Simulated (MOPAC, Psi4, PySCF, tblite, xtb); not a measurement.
Dimer HF ··· HF (SMILES F and F) at R = 2.79 Å between the centres of mass, closest contact 1.87 Å (lowest of the rigid-body minima from ten starts at GFN2-xTB). Geometry in Å and degrees:

```
4

F      0.462     0.000     0.000
H     -0.462     0.000     0.000
F     -2.330     0.021    -0.007
H     -3.255     0.045    -0.015
```

- GFN2-xTB (tblite)
- SAPT0/jun-cc-pVDZ, frozen core (Psi4)
- revPBE/def2-TZVP, counterpoise-corrected (Psi4)
- revPBE-D3(BJ)/def2-TZVP, counterpoise-corrected (Psi4)
- PBE/def2-TZVP, counterpoise-corrected (Psi4)
- PBE-D3(BJ)/def2-TZVP, counterpoise-corrected (Psi4)
- wB97X-D/def2-TZVP, counterpoise-corrected (Psi4)
- HF/aug-cc-pVTZ, counterpoise-corrected (Psi4)
- MP2/aug-cc-pVTZ = DF-MP2/aug-cc-pVTZ, frozen core, counterpoise-corrected (Psi4 1.11)
- SCS-MP2/aug-cc-pVTZ = DF-SCS-MP2/aug-cc-pVTZ, frozen core, counterpoise-corrected (Psi4 1.11)
- MP2/aug-cc-pVDZ = Psi4 1.11 with DF-MP2/aug-cc-pVDZ, frozen core, counterpoise-corrected
- CCSD/aug-cc-pVDZ = DF-CCSD/aug-cc-pVDZ, frozen core, counterpoise-corrected (Psi4)
- CCSD(T)/aug-cc-pVDZ = DF-CCSD(T)/aug-cc-pVDZ, frozen core, counterpoise-corrected run with Psi4
- PM3, restricted, heats of formation (MOPAC)
- AM1, restricted, heats of formation (MOPAC)
- GFN1-xTB (xtb)
- RKS-B3LYP/6-31G* = restricted B3LYP/6-31G*, spherical d, no counterpoise correction (PySCF)
- RMP2/6-31G* = restricted MP2 (frozen core)/6-31G*, spherical d, no counterpoise correction (PySCF)
- RKS-LDA (SVWN5)/6-31G* = restricted LDA (SVWN5)/6-31G*, spherical d, no counterpoise correction (PySCF 2.14.0)
- RKS-B3LYP/6-311+G** = restricted B3LYP/6-311+G**, spherical d, no counterpoise correction (PySCF 2.14.0)

### Question
What interaction energy does each level give?

### Answer

```json
[
 {"method": "RKS-LDA (SVWN5)/6-31G*", "E_int / kJ/mol": "-33.64"},
 {"method": "RKS-B3LYP/6-31G*", "E_int / kJ/mol": "-24.62"},
 {"method": "GFN2-xTB", "E_int / kJ/mol": "-23.71"},
 {"method": "RMP2/6-31G*", "E_int / kJ/mol": "-22.33"},
 {"method": "PM3", "E_int / kJ/mol": "-20.37"},
 {"method": "GFN1-xTB", "E_int / kJ/mol": "-19.52"},
 {"method": "SAPT0/jun-cc-pVDZ", "E_int / kJ/mol": "-17.27"},
 {"method": "RKS-B3LYP/6-311+G**", "E_int / kJ/mol": "-17.06"},
 {"method": "PBE-D3(BJ)/def2-TZVP", "E_int / kJ/mol": "-16.56"},
 {"method": "PBE/def2-TZVP", "E_int / kJ/mol": "-15.70"},
 {"method": "wB97X-D/def2-TZVP", "E_int / kJ/mol": "-14.45"},
 {"method": "MP2/aug-cc-pVTZ", "E_int / kJ/mol": "-13.64"},
 {"method": "HF/aug-cc-pVTZ", "E_int / kJ/mol": "-13.29"},
 {"method": "revPBE-D3(BJ)/def2-TZVP", "E_int / kJ/mol": "-12.72"},
 {"method": "CCSD(T)/aug-cc-pVDZ", "E_int / kJ/mol": "-12.63"},
 {"method": "MP2/aug-cc-pVDZ", "E_int / kJ/mol": "-12.46"},
 {"method": "SCS-MP2/aug-cc-pVTZ", "E_int / kJ/mol": "-12.44"},
 {"method": "CCSD/aug-cc-pVDZ", "E_int / kJ/mol": "-12.40"},
 {"method": "AM1", "E_int / kJ/mol": "-10.58"},
 {"method": "revPBE/def2-TZVP", "E_int / kJ/mol": "-10.57"}
]
```
